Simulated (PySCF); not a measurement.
Cost against size for one kind of job: PBE0-D3(BJ)/def2-SVP geometry optimisation, gas phase in PySCF 2.14.0; work: geometry optimisation from a GFN2-xTB start shaken at random. Hardware: one thread, Arm Neoverse V1 (aarch64), shared host. Times come from a shared host and carry two figures at best. Peak memory is the resident size of the whole Python process, interpreter and libraries included.

```tsv
species (SMILES)	atoms	electrons	basis functions	SCF cycles	gradient evaluations	wall time	peak memory
C=P	5	24	47	28	5	2.7 s	0.25 GiB
C[O][W](=[S])(=[S])[O]C	13	140	154	95	11	?	?
O=[N+]([O-])c1ccccc1O	15	72	165	74	10	2.3 min	0.68 GiB
C=C(C)[C@@H]1C[C@@H]1[GeH3]	19	80	176	80	12	3.4 min	0.83 GiB
[H][Ge]([H])([CH2]C=C)[CH2]C=C	19	80	176	96	14	4.0 min	0.74 GiB
```

Q: Estimate the withheld figures.

A: `C[O][W](=[S])(=[S])[O]C`: 2.8 min, 0.60 GiB.

Q: With all rows, how does the wall time grow with the number of basis functions N?

A: A straight line through log(time) against log(N) has slope 3.3 between N = 47 and 176, and the rows scatter about it by a factor of about 1.2 (standard error of the fit). This is a fit to these rows, whose iteration counts differ, not the method's formal scaling.

Q: Which species took longest, and how many times the shortest run?

A: `[H][Ge]([H])([CH2]C=C)[CH2]C=C`, at 4.0 min: about 89 times the shortest (2.7 s).
